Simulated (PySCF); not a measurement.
Gas-phase reaction: CHF3 + 5 CH3C(CH3)2CH3 → C2HF3 + 6 C4H10 (n-butane)

Energies from PySCF, thermal terms from the rigid-rotor harmonic-oscillator model, ideal gas at 1 bar. S°(298 K) at PBE0/def2-TZVP differs from the NASA 1993 table for C4H10 (n-butane) (-9 J/mol/K); whether the harmonic model or the table's entry is off was not settled. † marks an energy on the PBE0/def2-TZVP geometry and frequencies; other levels use their own. MP2 and CCSD(T) freeze the core. 6-31G* has spherical d functions here. All species are closed-shell singlets. B3LYP is the form with VWN-RPA correlation. MP2 isn't extrapolated to the basis-set limit; its ΔH°(298 K) is 320.7 kJ in def2-SVP and 319.7 kJ in def2-TZVPP. CCSD(T) isn't extrapolated to the basis-set limit. The harmonic model lacks anharmonicity and excited electronic states, which grow with temperature; levels with a mode under 35 cm⁻¹ are left out. Internal rotation in CH3C(CH3)2CH3, C4H10 (n-butane) is treated as a harmonic vibration of one conformer, which makes the entropy rough.

| level | ΔE electronic, kJ | ΔH°(298 K), kJ | ΔS°(298 K), J/K | ΔG°(600 K), kJ |
|---|---|---|---|---|
| B3LYP/6-31G* | 183 | 186 | 308 | 5 |
| BLYP/def2-TZVP† | 133 | 138 | 307 | -43 |
| CCSD(T)/def2-SVP† | 286 | 291 | 307 | 110 |
| HF/6-31G* | 205 | 206 | 316 | 20 |
| HF/def2-TZVP† | 181 | 186 | 307 | 5 |
| MP2/def2-SVP† | 315 | 321 | 307 | 140 |
| MP2/def2-TZVPP† | 314 | 320 | 307 | 139 |
| PBE/def2-TZVP† | 191 | 196 | 307 | 15 |
| ωB97X-V/def2-TZVP† | 260 | 266 | 307 | 84 |
ΔH° is lowest at BLYP/def2-TZVP† and highest at MP2/def2-SVP†. No reference value is set beside these.
